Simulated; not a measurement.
A first try at a single point from an input written key by key of C₄H₅NO, SMILES O=CNC1C=C1, using the program through its Python package.

The script, `run_deck.py`:
```python
"""Run C4H5NO from an input written out key by key."""

import dft as az
import numpy as np


def main() -> None:
    deck = {
        "crystal": {
            "periodic": [False, False, False],
            "atoms": [
                {"symbol": "O", "position_ang": [-2.0691, -0.9364, -1.2986]},
                {"symbol": "C", "position_ang": [-1.9375, -0.1571, -0.3659]},
                {"symbol": "N", "position_ang": [-0.7526, 0.2344, 0.2069]},
                {"symbol": "C", "position_ang": [0.5076, -0.2411, -0.2371]},
                {"symbol": "C", "position_ang": [1.636, 0.6293, -0.1135]},
                {"symbol": "C", "position_ang": [1.558, -0.3618, 0.7263]},
                {"symbol": "H", "position_ang": [-2.8008, 0.3248, 0.1226]},
                {"symbol": "H", "position_ang": [-0.7865, 0.8899, 0.978]},
                {"symbol": "H", "position_ang": [0.5104, -0.9423, -1.0643]},
                {"symbol": "H", "position_ang": [2.161, 1.4722, -0.4872]},
                {"symbol": "H", "position_ang": [1.9735, -0.9118, 1.5329]},
            ],
        },
        "basis": {"gaussian": {"orbitals": "cc-pVDZ"}},
        "hamiltonian": {"xc": "b3lyp"},
        "output": {"forces": True},
        "scf": {"xc": "pbe0"},
    }
    session = az.Session.from_dict(deck)
    rep = session.plan(threads=1).execute().report

    print("reference energy %16.6f eV" % rep["reference_energy_ev"])
    print("total energy     %16.6f eV" % rep["free_energy_ev"])
    print("occupied orbitals outside the frozen core (up, down):", rep["n_occupied"], " frozen:", rep["n_frozen"], " virtual:", rep["n_virtual"])
    symbols = ["O", "C", "N", "C", "C", "C", "H", "H", "H", "H", "H"]
    state = rep["mean_field"]["state"]
    print(f"mean field: {state['energy']['hartree']:.7f} Ha, <S^2> = {abs(state['spin_squared']):.4f}, stability: {state.get('stability', {}).get('kind')}")

    forces = np.array(rep["forces_ev_ang"])
    print("largest force", round(float(np.linalg.norm(forces, axis=1).max()), 4), "eV/A, rms", round(float(np.sqrt((forces ** 2).mean())), 4))
    charges = rep["charge_distribution"]
    print("dipole moment", round(4.803205 * float(np.linalg.norm(charges["dipole_moment_e_ang"])), 3), "D")
    print("Mulliken:", [(s, round(q, 3)) for s, q in zip(symbols, charges["mulliken_charges_e"])])


if __name__ == "__main__":
    main()
```

Running `python run_deck.py` prints:
```text
Traceback (most recent call last):
  File "run_deck.py", line 48, in <module>
    main()
    ~~~~^^
  File "run_deck.py", line 30, in main
    session = az.Session.from_dict(deck)
dft.RefusalError: scf.xc: unknown field `xc`, expected one of max_iter, algorithm, n_extra_bands, self_checks, convergence, lower_state_search, omitted_lower_state_checks, lower_solution_reach, mixing, occupations, eigensolver, initial_density, exx
```

What is wrong, and how is it mended?

The fault: key in wrong section. The change:

```diff
--- before
+++ after
@@ -27,3 +27,2 @@
         "output": {"forces": True},
-        "scf": {"xc": "pbe0"},
     }
```

With that change:

```console
$ python run_deck.py
reference energy     -7763.995109 eV
total energy         -7763.995109 eV
occupied orbitals outside the frozen core (up, down): [22, 22]  frozen: 0  virtual: [87, 87]
mean field: -285.3215576 Ha, <S^2> = 0.0000, stability: minimum
largest force 2.2331 eV/A, rms 0.7693
dipole moment 4.053 D
Mulliken: [('O', -0.272), ('C', 0.203), ('N', -0.114), ('C', 0.184), ('C', -0.003), ('C', -0.003), ('H', -0.034), ('H', 0.072), ('H', 0.018), ('H', -0.025), ('H', -0.025)]
```

Total energies depend on the basis set; only differences at equal settings carry meaning. The geometry is a force-field or estimated start, not a minimum of this method, and the basis set is short of its limit. b3lyp holds the VWN-RPA fit, as in Gaussian; the form of ORCA and Turbomole is b3lyp5. Finished in 4.3 s on 1 thread of Arm Neoverse V2, with other jobs on the host, peak memory 0.26 GiB.

(Lines on the test bed's own set-up are left out of the output.)
